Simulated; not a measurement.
The input, for the program:

```yaml
crystal:
  periodic: [false, false, false]
  atoms:
    - {symbol: S, position_ang: [0.000000, 0.000000, 0.000000]}
    - {symbol: Li, position_ang: [0.000000, 0.000000, 6.575000]}
basis:
  gaussian: {orbitals: cc-pVDZ}
total_charge: 1
magnetization: {spin_polarized: false, initial_magnetization: 2}
hamiltonian: {xc: {name: PBE}}
correlation: {method: ccsdt, electrons: valence}
```

```sh
$ dft run in.yaml --threads 1 --pin off --events-out ev --progress --plain --max-ram 2393MiB
```

Roughly how long does this take on 1 thread of Arm Neoverse V1, shared host, and how much host memory?

7.5 s wall and 0.16 GiB.

```
537 factors; integrals over basis functions are off by at most 1.2e-7 eV
mean field evaluation 1: about -11023.5514 eV, gradient 2.2e1 eV
mean field evaluation 2: about -11023.5417 eV, gradient 2.2e1 eV
mean field evaluation 4: about -11025.0583 eV, gradient 1.2e1 eV
mean field evaluation 8: about -11025.6631 eV, gradient 2.7e0 eV
mean field evaluation 16: about -11025.6865 eV, gradient 8.1e-2 eV
mean field evaluation 32: about -11025.6351 eV, gradient 6.5e-5 eV
mean field evaluation 64: about -11025.6651 eV, gradient 2.6e-1 eV
mean field evaluation 96: about -11025.6868 eV, gradient 1.2e-1 eV
mean field evaluation 128: about -11018.2940 eV, gradient 8.3e0 eV
mean field -11025.68752394 eV, -405.1865430252 hartree, gradient 1.6e-6 eV, S^2 2.000000; 10 other end points of the search recorded, 0 dependent functions left out
mean field evaluation 160: about -11013.3829 eV, gradient 1.2e-1 eV
...
cycle  14  -2.98964134 eV  change   -2.4e-6 eV  update   3.2e-5
cycle  15  -2.98964178 eV  change   -4.4e-7 eV  update   3.9e-5
cycle  16  -2.98964126 eV  change    5.2e-7 eV  update   1.8e-5
cycle  17  -2.98964066 eV  change    6.0e-7 eV  update   5.5e-6
cycle  18  -2.98964042 eV  change    2.4e-7 eV  update   3.6e-6
cycle  19  -2.98964030 eV  change    1.1e-7 eV  update   3.2e-6
cycle  20  -2.98964034 eV  change   -3.5e-8 eV  update   3.0e-6
cycle  21  -2.98964039 eV  change   -4.8e-8 eV  update   2.7e-6
cycle  22  -2.98964041 eV  change   -2.7e-8 eV  update   1.9e-6
cycle  23  -2.98964043 eV  change   -1.2e-8 eV  update   7.1e-7
Total energy: -11016.15785036 eV, -404.8363339807 hartree
```
